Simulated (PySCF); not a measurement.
**UCCSDT/STO-6G run of C2H3 (SMILES [CH]=C)**

What is the vertical ionisation energy of C2H3 at UCCSDT/STO-6G? Input form: a Python script.

The calculation is run with PySCF 2.14.0.

8 further runs of the same task are left out: 8 set aside as unsound or not needed.

**1. The system as given**

C2H3: 5 atoms, total charge 0, spin state doublet. SMILES: `[CH]=C`. The shape is that of a GFN2-xTB optimisation.

Bond lengths: C1–C2 1.288 Å, C1–H3 1.065 Å, C2–H4 1.094 Å, C2–H5 1.082 Å. Angles: C1–C2–H4 124.3°, C1–C2–H5 122.2°, C2–C1–H3 139.3°, H4–C2–H5 113.5°.

**2. A single-point energy at UCCSDT/STO-6G**

Input file input.xyz:

```xyz
5

C      0.488520    -0.426400     0.565940
C     -0.135750     0.376760    -0.223760
H      0.488770    -1.456780     0.834720
H     -0.941450     0.075310    -0.899950
H      0.099910     1.431120    -0.276960
```

Input file input.py:

```python
# [CH]=C
from pyscf import gto, cc

mol = gto.Mole()
mol.atom = 'input.xyz'
mol.spin = 1
mol.basis = 'sto-6g'
mol.verbose = 4
mol.max_memory = 1860
mol.build()

mf = mol.UHF()
mf.conv_tol = 1e-10
mf.kernel()
if not mf.converged:
    mf = mf.newton().run(mf.mo_coeff, mf.mo_occ)

mycc = cc.CCSDT(mf, frozen=2)
mycc.kernel()
e_tot = mycc.e_tot
print(f'total energy: {e_tot:.8f} hartree')
```

Command:

```
OMP_NUM_THREADS=1 python input.py
```

What it wrote:

```text
PySCF version 2.14.0

[INPUT] num. atoms = 5
[INPUT] num. electrons = 15
[INPUT] charge = 0
[INPUT] spin (= nelec alpha-beta = 2S) = 1
[INPUT] symmetry False subgroup None
[INPUT] Mole.unit = angstrom
[INPUT] Symbol           X                Y                Z      unit          X                Y                Z       unit  Magmom
[INPUT]  1 C      0.488520000000  -0.426400000000   0.565940000000 AA    0.923169006373  -0.805779219515   1.069471602936 Bohr   0.0
[INPUT]  2 C     -0.135750000000   0.376760000000  -0.223760000000 AA   -0.256530321410   0.711973214691  -0.422845117633 Bohr   0.0
[INPUT]  3 H      0.488770000000  -1.456780000000   0.834720000000 AA    0.923641437904  -2.752915223744   1.577392190697 Bohr   0.0
[INPUT]  4 H     -0.941450000000   0.075310000000  -0.899950000000 AA   -1.779082659972   0.142315274441  -1.700659025802 Bohr   0.0
[INPUT]  5 H      0.099910000000   1.431120000000  -0.276960000000 AA    0.188802537105   2.704424851388  -0.523378547460 Bohr   0.0

nuclear repulsion = 28.7401585612329
number of shells = 9
number of NR pGTOs = 78
number of NR cGTOs = 13
basis = sto-6g
ecp = {}

******** <class 'pyscf.scf.uhf.UHF'> ********
method = UHF
initial guess = minao
damping factor = 0
level_shift factor = 0
DIIS = <class 'pyscf.scf.diis.CDIIS'>
diis_start_cycle = 1
diis_space = 8
diis_damp = 0
SCF conv_tol = 1e-10
SCF conv_tol_grad = None
SCF max_cycles = 50
direct_scf = True
direct_scf_tol = 1e-13
number electrons alpha = 8  beta = 7
Set gradient conv threshold to 1e-05
init E= -77.3541183494836
[... the frontier-level lines of each cycle are left out ...]

[... 65 lines left out ...]
converged SCF energy = -77.1837927289502  <S^2> = 1.09586  2S+1 = 2.3202241
[... 17 lines left out ...]
WARN: A large `blksize_v_aaa` is being used, which may cause large memory consumption
[... 3 lines left out ...]
WARN: A large `blksize_v_aab` is being used, which may cause large memory consumption
[... 3 lines left out ...]
Approximate memory usage estimate
    T3 memory                73.4 KB
    R3 memory                73.4 KB
    ERIs memory               343 KB
    T1-ERIs memory            343 KB
    Intermediates memory      343 KB
    Block workspace           364 KB
Init t2, MP2 energy = -0.0796899878085238
Init E_corr(UCCSDT) = -0.0796899878126952
cycle =  1  E_corr(UCCSDT) = -0.099068828499  dE = -1.937884068645e-02  norm(d tamps) = 7.93372142e-02
cycle =  2  E_corr(UCCSDT) = -0.108524371247  dE = -9.455542747518e-03  norm(d tamps) = 5.45693215e-02
cycle =  3  E_corr(UCCSDT) = -0.126078978442  dE = -1.755460719564e-02  norm(d tamps) = 4.21330748e-02
cycle =  4  E_corr(UCCSDT) = -0.128000330801  dE = -1.921352358755e-03  norm(d tamps) = 1.78318393e-02
cycle =  5  E_corr(UCCSDT) = -0.128447013388  dE = -4.466825871963e-04  norm(d tamps) = 8.37576711e-03
cycle =  6  E_corr(UCCSDT) = -0.128970237177  dE = -5.232237887058e-04  norm(d tamps) = 5.21580498e-03
cycle =  7  E_corr(UCCSDT) = -0.129015496726  dE = -4.525954936499e-05  norm(d tamps) = 2.92109175e-03
cycle =  8  E_corr(UCCSDT) = -0.129281637263  dE = -2.661405365496e-04  norm(d tamps) = 1.44623019e-03
cycle =  9  E_corr(UCCSDT) = -0.129330064193  dE = -4.842692987281e-05  norm(d tamps) = 4.88495150e-04
cycle = 10  E_corr(UCCSDT) = -0.129337326620  dE = -7.262427248023e-06  norm(d tamps) = 1.74317185e-04
cycle = 11  E_corr(UCCSDT) = -0.129331583324  dE =  5.743296462246e-06  norm(d tamps) = 8.54609490e-05
cycle = 12  E_corr(UCCSDT) = -0.129325914344  dE =  5.668979475737e-06  norm(d tamps) = 4.48131266e-05
cycle = 13  E_corr(UCCSDT) = -0.129321769909  dE =  4.144434937098e-06  norm(d tamps) = 2.64349085e-05
cycle = 14  E_corr(UCCSDT) = -0.129319953993  dE =  1.815916011533e-06  norm(d tamps) = 1.52850240e-05
cycle = 15  E_corr(UCCSDT) = -0.129319424449  dE =  5.295442091491e-07  norm(d tamps) = 8.97540965e-06
cycle = 16  E_corr(UCCSDT) = -0.129319120795  dE =  3.036537928880e-07  norm(d tamps) = 5.48646292e-06
cycle = 17  E_corr(UCCSDT) = -0.129318651134  dE =  4.696607688037e-07  norm(d tamps) = 4.07978492e-06
cycle = 18  E_corr(UCCSDT) = -0.129318287500  dE =  3.636338733737e-07  norm(d tamps) = 2.22504204e-06
cycle = 19  E_corr(UCCSDT) = -0.129318124938  dE =  1.625621054435e-07  norm(d tamps) = 1.09609337e-06
cycle = 20  E_corr(UCCSDT) = -0.129318083035  dE =  4.190287444805e-08  norm(d tamps) = 5.20277170e-07
UCCSDT converged
E(UCCSDT) = -77.31311081198571   E_corr = -0.1293180830354834
E_corr(same-spin) = -0.00944340883883539
E_corr(oppo-spin) = -0.119874674196648
total energy: -77.31311081 hartree
```

Run time: 1.2 s. Hardware: 1 thread of Arm Neoverse V2, shared host; peak memory 0.12 GiB.

**3. The singlet cation**

Input file job.py:

```python
from pyscf import gto, cc

system = gto.M(
    atom='''
C      0.923169    -0.805779     1.069472
C     -0.256530     0.711973    -0.422845
H      0.923641    -2.752915     1.577392
H     -1.779083     0.142315    -1.700659
H      0.188803     2.704425    -0.523379
''',
    verbose=3,
    charge=1,
    unit='bohr',
    basis='sto-6g',
    max_memory=1860,
)

mf = system.RHF()
mf.conv_tol = 1e-10
mf.kernel()
if not mf.converged:
    mf = mf.newton().run(mf.mo_coeff, mf.mo_occ)

mycc = cc.CCSDT(mf, frozen=2)
mycc.kernel()
e_tot = mycc.e_tot
print('E(%s) = %.9f' % ('CCSDT', e_tot))
```

Command:

```
OMP_NUM_THREADS=1 python job.py
```

What it wrote:

```text
converged SCF energy = -76.8772335211897
_make_eris_incore_RCCSDT

WARN: A large `blksize` is being used, which may cause large memory consumption
      for storing contraction intermediates. If memory is sufficient, consider using
      `pyscf.cc.rccsdt_highm.RCCSDT` instead.

WARN: A large `blksize_oovv` is being used, which may cause large memory consumption
      for storing contraction intermediates. If memory is sufficient, consider using
      `pyscf.cc.rccsdt_highm.RCCSDT` instead.

WARN: A large `blksize_oooo` is being used, which may cause large memory consumption
      for storing contraction intermediates. If memory is sufficient, consider using
      `pyscf.cc.rccsdt_highm.RCCSDT` instead.

RCCSDT converged
E(RCCSDT) = -77.02805668040455   E_corr = -0.1508231592148282
E_corr(same-spin) = -0.0166052135279575
E_corr(oppo-spin) = -0.134217945686871
E(CCSDT) = -77.028056680
```

Wall time 0.82 s (1 thread of Arm Neoverse V2, shared host); peak memory 0.12 GiB.

**4. Results**

Level: UCCSDT/STO-6G, 2 core orbitals frozen.

| quantity | value |
| --- | --- |
| doublet C2H3: total energy | -77.31311 Eh |
| doublet C2H3: dipole moment (Hartree–Fock density) | 0.26 D |
| doublet C2H3: HOMO energy (Hartree–Fock orbitals) (highest over α and β) | -9.59 eV |
| doublet C2H3: LUMO energy (Hartree–Fock orbitals) (lowest over α and β) | 8.18 eV |
| doublet C2H3: correlation energy (2 core orbitals frozen) | -129.3 mEh |
| doublet C2H3: ⟨S²⟩ of the reference determinant | 1.096 |
| doublet C2H3: T1 diagnostic | 0.056 |
| singlet cation: total energy | -77.02806 Eh |
| singlet cation: HOMO energy (Hartree–Fock orbitals) | -19.76 eV |
| singlet cation: LUMO energy (Hartree–Fock orbitals) | -6.21 eV |
| singlet cation: HOMO–LUMO gap (Hartree–Fock orbitals) | 13.55 eV |
| singlet cation: correlation energy (2 core orbitals frozen) | -150.8 mEh |
| singlet cation: T1 diagnostic | 0.031 |
| vertical ionisation energy (to the singlet cation) | 7.757 eV |

What this shows: Removing an electron at fixed nuclei costs 7.76 eV (179 kcal/mol). Only the singlet of the ionised species was computed; a triplet could lie lower. In a minimal basis such a difference can be off by several eV, whatever the method. ⟨S²⟩ (doublet C2H3) is 1.10 where a pure doublet has 0.75: the reference is spin-contaminated. The T1 diagnostic (doublet C2H3) of 0.056 is above the customary mark for such species, so a single reference may not serve. The T1 diagnostic (singlet cation) of 0.031 is above the customary mark for such species, so a single reference may not serve.
